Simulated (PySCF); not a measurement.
Gas-phase reaction: H2CSiH2 + C4H6 (cyclic) → CH3SiH3 + 4 CH

Computed with PySCF (xtb for GFN2) and rigid-rotor harmonic-oscillator thermochemistry at 1 bar. † marks an energy on the PBE0/def2-TZVP geometry and frequencies; other levels use their own. Open shells (unrestricted): CH (multiplicity 2, electronic degeneracy 4); the rest are closed-shell singlets. GFN2 has no spin-polarisation term. Spin-orbit splitting is ignored; it lowers the true energy and changes the entropy of CH. H2CSiH2: computed as isolated molecules; such fragments, hydroxides, amides, oligomers or adducts are transient or little studied in the gas. The harmonic model lacks anharmonicity and excited electronic states, which grow with temperature; levels with a mode under 35 cm⁻¹ are left out. Internal rotation in CH3SiH3 is treated as a harmonic vibration of one conformer, which makes the entropy rough. Warning, spin contamination: CH (M06-2X/def2-TZVP†, PBE0/def2-SVP†).

ΔH° and ΔS° at 298 K: GFN2-xTB 2417 kJ, 477 J/K; M06-2X/def2-TZVP† 2017 kJ, 480 J/K; PBE0/def2-SVP† 2114 kJ, 480 J/K.

Question: With the heat capacities included, give log10 K (1 bar) at 500, 1000, 1400, 1600, 1800 K from GFN2-xTB, M06-2X/def2-TZVP†, PBE0/def2-SVP†.

Answer: 
```tsv
T (K)	GFN2-xTB	M06-2X/def2-TZVP†	PBE0/def2-SVP†
500	-227.2	-185.3	-195.5
1000	-100.4	-79.4	-84.5
1400	-64.2	-49.1	-52.8
1600	-53.0	-39.7	-42.9
1800	-44.2	-32.4	-35.2
```
